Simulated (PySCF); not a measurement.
Gas-phase reaction: C4H8 (1-butene) + 2 CH3 ⇌ 2 C3H7 (n-propyl)

Energies from PySCF, thermal terms from the rigid-rotor harmonic-oscillator model, ideal gas at 1 bar. The comparison is the NASA 1993 polynomial table, which mixes measured and estimated data. † marks an energy on the PBE0/def2-TZVP geometry and frequencies. MP2 freezes the core. Open shells (unrestricted): CH3 (multiplicity 2), C3H7 (n-propyl) (multiplicity 2); the rest are closed-shell singlets. MP2 isn't extrapolated to the basis-set limit. The table's entry may be an old estimate for C3H7 (n-propyl) (not checked at source).

MP2/def2-TZVPP† gives ΔH°(298 K) = -91.4 kJ.

Task: What does PBE/def2-TZVP† give, and where does the table lie?

Result: PBE/def2-TZVP†: -105.8 kJ. Table: -92.3 kJ.
